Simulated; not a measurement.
Input:

Input:
```yaml
crystal:
  periodic: [false, false, false]
  atoms:
    - {symbol: S, position_ang: [-0.00339682, -0.00829351, 1.17788329]}
    - {symbol: C, position_ang: [0.00170050, 1.27084117, -0.10510870]}
    - {symbol: C, position_ang: [-0.00115788, -1.20666460, -0.05900771]}
    - {symbol: C, position_ang: [0.00485736, 0.80468746, -1.38105410]}
    - {symbol: C, position_ang: [0.00306320, -0.63891180, -1.30946501]}
    - {symbol: H, position_ang: [0.00173214, 2.28649150, 0.27241401]}
    - {symbol: H, position_ang: [-0.00306457, -2.25722682, 0.20206005]}
    - {symbol: H, position_ang: [0.00490248, -1.27628193, -2.19279362]}
basis:
  gaussian:
    orbitals: def2-TZVPD
hamiltonian:
  xc: {name: BLYP}
total_charge: -1
output: {forces: true}
```

**Question.** What final total energy does it print?

**Answer.** -552.38043 Eh (BLYP/def2-TZVPD). The basis has 221 functions.
